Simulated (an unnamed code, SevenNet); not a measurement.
Equilibrium lattice constant a of C (R-3m, No. 166, 4 atoms in the cell; start mp-2516584; another form than the element's usual one) at several levels of theory

No measured value is used here.

| level (code) | value (Å) |
|---|---|
| SevenNet-l3i5 | 2.468 |
| LDA (unnamed code) | ? |
| PBE (unnamed code) | 2.467 |
| PBE-D3(BJ) (unnamed code) | ? |
| PBE-D4 (unnamed code) | 2.460 |
| r²SCAN (unnamed code) | 2.456 |

### Question
What belongs in the gaps?

### Answer

- LDA (unnamed code), value (Å): 2.445
- PBE-D3(BJ) (unnamed code), value (Å): 2.465

The crystal is a stack of flat, graphite-like layers, and a (hexagonal axes) lies within them. The spacing between the layers differs far more between the levels than a does: it is widest with plain PBE, which lacks dispersion, and also wide with SevenNet-l3i5. SevenNet-l3i5, LDA, PBE, PBE-D3(BJ), PBE-D4, r²SCAN: the relaxation could not lower the start's symmetry, so the cell can be a saddle point above a distorted one. K meshes differ between the levels. The unnamed code's density-functional and Hartree–Fock values are scalar-relativistic unless marked +SOC, with PAW data made under PBE.

Machine-learned potentials (SevenNet-l3i5) are trained on DFT data: a solid inside that data is no test of them.

A start named mp-… is a Materials Project structure, which need not be a measured phase.
